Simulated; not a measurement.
## Nudged elastic band run: BClH6Si

Input:

```yaml
crystal:
  periodic: [false, false, false]
  atoms:
    - { symbol: B, position_ang: [0.055875, -0.41806, 0.059194] }
    - { symbol: H, position_ang: [-0.036615, -0.983949, 1.117219] }
    - { symbol: Cl, position_ang: [1.674213, -0.277031, -0.649923] }
    - { symbol: H, position_ang: [-0.883031, -0.167363, -0.650131] }
    - { symbol: Si, position_ang: [0.455417, 2.499712, 1.020623] }
    - { symbol: H, position_ang: [1.776119, 2.289479, 1.674181] }
    - { symbol: H, position_ang: [0.608844, 2.956747, -0.386064] }
    - { symbol: H, position_ang: [-0.382289, 3.454571, 1.804091] }
    - { symbol: H, position_ang: [-0.260932, 1.169895, 1.00571] }
basis:
  gaussian: { orbitals: def2-SVP }
hamiltonian:
  xc: r2scan
neb:
  order_check: false
  images: 5
  f_tol: 0.05
  max_iterations: 60
  final_atoms:
    - { symbol: B, position_ang: [0.28540207, 0.64969321, -0.45255669] }
    - { symbol: H, position_ang: [-0.54774592, -0.76280532, 1.990447] }
    - { symbol: Cl, position_ang: [1.6833963, -0.28893779, -0.94448434] }
    - { symbol: H, position_ang: [-0.78939971, 0.20957998, -0.78338435] }
    - { symbol: Si, position_ang: [0.56114604, 2.39403756, 0.5317342] }
    - { symbol: H, position_ang: [1.69088514, 2.29183629, 1.50628975] }
    - { symbol: H, position_ang: [0.92137134, 3.43824711, -0.48241651] }
    - { symbol: H, position_ang: [-0.66698381, 2.85420014, 1.25002181] }
    - { symbol: H, position_ang: [-0.13047044, -0.26185018, 2.37924914] }
  initial_path:
    images:
      - { positions_ang: [[0.055875, -0.41806, 0.059194], [-0.036615, -0.983949, 1.117219], [1.674213, -0.277031, -0.649923], [-0.883031, -0.167363, -0.650131], [0.455417, 2.499712, 1.020623], [1.776119, 2.289479, 1.674181], [0.608844, 2.956747, -0.386064], [-0.382289, 3.454571, 1.804091], [-0.260932, 1.169895, 1.00571]] }
      - { positions_ang: [[0.037969, -0.27566545, 0.03276961], [-0.03748486, -0.65775819, 1.25124482], [1.66189784, -0.18478718, -0.73547867], [-0.92599395, -0.10278985, -0.64756022], [0.46552389, 2.35894206, 0.9211455], [1.70155542, 2.19347684, 1.68816793], [0.71334319, 2.94021447, -0.38971551], [-0.4893473, 3.19224068, 1.64597352], [-0.11986222, 1.06012762, 1.22835301]] }
      - { positions_ang: [[0.020063, -0.1332709, 0.00634522], [-0.03835473, -0.33156739, 1.38527063], [1.64958268, -0.09254336, -0.82103434], [-0.96895689, -0.03821669, -0.64498944], [0.47563078, 2.21817212, 0.82166801], [1.62699185, 2.09747467, 1.70215486], [0.81784237, 2.92368193, -0.39336701], [-0.5964056, 2.92991036, 1.48785605], [0.02120755, 0.95036025, 1.45099603]] }
      - { positions_ang: [[0.002157, 0.00912366, -0.02007917], [-0.03922459, -0.00537658, 1.51929645], [1.63726751, -0.00029954, -0.90659], [-1.01191984, 0.02635646, -0.64241866], [0.48573766, 2.07740219, 0.72219051], [1.55242827, 2.00147251, 1.71614179], [0.92234156, 2.9071494, -0.39701852], [-0.70346391, 2.66758004, 1.32973857], [0.16227733, 0.84059287, 1.67363904]] }
      - { positions_ang: [[0.09657202, 0.22264684, -0.16423835], [-0.2087317, -0.25785283, 1.67634663], [1.65264377, -0.09651229, -0.91922145], [-0.93774646, 0.08743097, -0.68940722], [0.51087379, 2.18294731, 0.65870508], [1.59858056, 2.09826044, 1.64619111], [0.92201815, 3.08418197, -0.42548452], [-0.69130387, 2.72978674, 1.30316631], [0.06469474, 0.47311185, 1.90884241]] }
      - { positions_ang: [[0.19098705, 0.43617002, -0.30839752], [-0.37823881, -0.51032908, 1.83339682], [1.66802003, -0.19272504, -0.9318529], [-0.86357308, 0.14850548, -0.73639579], [0.53600991, 2.28849243, 0.59521964], [1.64473285, 2.19504837, 1.57624043], [0.92169474, 3.26121454, -0.45395052], [-0.67914384, 2.79199344, 1.27659406], [-0.03288785, 0.10563084, 2.14404577]] }
      - { positions_ang: [[0.28540207, 0.64969321, -0.45255669], [-0.54774592, -0.76280532, 1.990447], [1.6833963, -0.28893779, -0.94448434], [-0.78939971, 0.20957998, -0.78338435], [0.56114604, 2.39403756, 0.5317342], [1.69088514, 2.29183629, 1.50628975], [0.92137134, 3.43824711, -0.48241651], [-0.66698381, 2.85420014, 1.25002181], [-0.13047044, -0.26185018, 2.37924914]] }
```

Command:

```bash
$ dft run input.yaml --threads 2 --pin off --max-ram 3072MiB --backend cpu --events-out ev --progress --plain --runs-dir out
```

Output, in part (warnings, iteration lines, the closing report on the highest movable image, with atoms numbered from 0):

```
NEB end point (image 0): max|allowed force component| = 2.501e-2 eV/Å (the criterion of neb.relax_end_points is 1.000e-2)
NEB end point (image 6): max|allowed force component| = 3.010e-2 eV/Å (the criterion of neb.relax_end_points is 1.000e-2)
NEB iter   1: max|band force component| = 3.747e0 eV/Å  barrier→ = 3.9173 eV  barrier← = 3.4658 eV  Δτ_max = 0.2000 Å  (176 SCF iters)
NEB iter   2: max|band force component| = 2.740e0 eV/Å  barrier→ = 2.3572 eV  barrier← = 1.9057 eV  Δτ_max = 0.2000 Å  (158 SCF iters)
NEB iter   3: max|band force component| = 3.265e0 eV/Å  barrier→ = 1.2593 eV  barrier← = 0.8077 eV  Δτ_max = 0.1015 Å  (142 SCF iters)
NEB iter   4: max|band force component| = 1.379e0 eV/Å  barrier→ = 0.9418 eV  barrier← = 0.4903 eV  Δτ_max = 0.1654 Å  (137 SCF iters)
NEB iter   5: max|band force component| = 6.894e-1 eV/Å  barrier→ = 0.7556 eV  barrier← = 0.3041 eV  Δτ_max = 0.1783 Å  (138 SCF iters)
NEB iter   6: max|band force component| = 6.488e-1 eV/Å  barrier→ = 0.5946 eV  barrier← = 0.1430 eV  Δτ_max = 0.2000 Å  (135 SCF iters)
NEB iter   7: max|band force component| = 4.068e-1 eV/Å  barrier→ = 0.5839 eV  barrier← = 0.1323 eV  CI = image 4  Δτ_max = 0.1970 Å  (137 SCF iters)
NEB iter   8: max|band force component| = 4.149e-1 eV/Å  barrier→ = 0.5765 eV  barrier← = 0.1250 eV  CI = image 4  Δτ_max = 0.1001 Å  (138 SCF iters)
NEB iter   9: max|band force component| = 2.679e-1 eV/Å  barrier→ = 0.5731 eV  barrier← = 0.1215 eV  CI = image 4  Δτ_max = 0.0978 Å  (134 SCF iters)
NEB iter  10: max|band force component| = 2.691e-1 eV/Å  barrier→ = 0.5692 eV  barrier← = 0.1176 eV  CI = image 4  Δτ_max = 0.0496 Å  (139 SCF iters)
NEB iter  11: max|band force component| = 2.069e-1 eV/Å  barrier→ = 0.5680 eV  barrier← = 0.1165 eV  CI = image 4  Δτ_max = 0.0496 Å  (139 SCF iters)
NEB iter  12: max|band force component| = 1.670e-1 eV/Å  barrier→ = 0.5673 eV  barrier← = 0.1157 eV  CI = image 4  Δτ_max = 0.0499 Å  (138 SCF iters)
NEB iter  13: max|band force component| = 1.232e-1 eV/Å  barrier→ = 0.5670 eV  barrier← = 0.1154 eV  CI = image 4  Δτ_max = 0.0500 Å  (135 SCF iters)
NEB iter  14: max|band force component| = 8.228e-2 eV/Å  barrier→ = 0.5668 eV  barrier← = 0.1153 eV  CI = image 4  Δτ_max = 0.0499 Å  (134 SCF iters)
NEB iter  15: max|band force component| = 8.140e-2 eV/Å  barrier→ = 0.5667 eV  barrier← = 0.1152 eV  CI = image 4  Δτ_max = 0.0249 Å  (133 SCF iters)
NEB iter  16: max|band force component| = 7.362e-2 eV/Å  barrier→ = 0.5667 eV  barrier← = 0.1152 eV  CI = image 4  Δτ_max = 0.0249 Å  (131 SCF iters)
NEB iter  17: max|band force component| = 6.463e-2 eV/Å  barrier→ = 0.5667 eV  barrier← = 0.1151 eV  CI = image 4  Δτ_max = 0.0249 Å  (127 SCF iters)
NEB iter  18: max|band force component| = 5.086e-2 eV/Å  barrier→ = 0.5667 eV  barrier← = 0.1151 eV  CI = image 4  Δτ_max = 0.0499 Å  (123 SCF iters)
NEB iter  19: max|band force component| = 3.937e-2 eV/Å  barrier→ = 0.5667 eV  barrier← = 0.1151 eV  CI = image 4  Δτ_max = 0.0000 Å  (248 SCF iters)
Total energy: -21164.53234053 eV, -777.7822176793 hartree
Atom 0 at     0.236402     0.472373    -0.020439 Å, force     0.000768    -0.000728     0.000123 eV/Å
Atom 1 at    -0.423269    -0.551926     1.313755 Å, force     0.000586     0.001274     0.000267 eV/Å
Atom 2 at     1.654314    -0.440569    -0.602534 Å, force    -0.000177     0.000505     0.000029 eV/Å
Atom 3 at    -0.839015     0.150025    -0.470717 Å, force    -0.000233     0.000092     0.000404 eV/Å
Atom 4 at     0.522927     2.361728     0.661273 Å, force     0.000218    -0.000208    -0.000349 eV/Å
Atom 5 at     1.724678     2.471863     1.545904 Å, force    -0.000246     0.000043    -0.000177 eV/Å
Atom 6 at     0.740699     3.238264    -0.532301 Å, force    -0.000029     0.000021     0.000223 eV/Å
Atom 7 at    -0.663679     2.880622     1.413646 Å, force    -0.000011     0.000083     0.000034 eV/Å
Atom 8 at     0.054544    -0.058380     1.686313 Å, force    -0.000877    -0.001083    -0.000554 eV/Å
Dipole moment:    -0.214573    -0.126215     0.249965 e Å
```

It converged. A vibrational analysis at the climbing image gives one clearly imaginary mode, 423i cm⁻¹: a first-order saddle point. The orbitals stay closed-shell, which can raise the energy where a bond breaks towards radicals; this wasn't checked here.

Final band (atoms are numbered from 1 in the order of the input):

```
image  path coordinate (Å)  energy (kcal/mol)  B1–H2 (Å)  Si5–H9 (Å)  B1–Si5 (Å)
    0                 0.00                0.0       1.20        1.51        3.10
    1                 1.15               -0.1       1.21        1.55        2.56
    2                 2.30                0.0       1.21        1.53        2.77
    3                 3.44                2.8       1.23        1.72        2.23
    4                 4.59               13.1       1.81        2.67        2.03
    5                 5.26               11.0       2.42        3.06        2.02
    6                 5.93               10.4       2.94        3.31        2.02
```

Time of the run: 4.2 min on 2 threads of Arm Neoverse V1, on a shared host, peak memory 0.16 GiB.
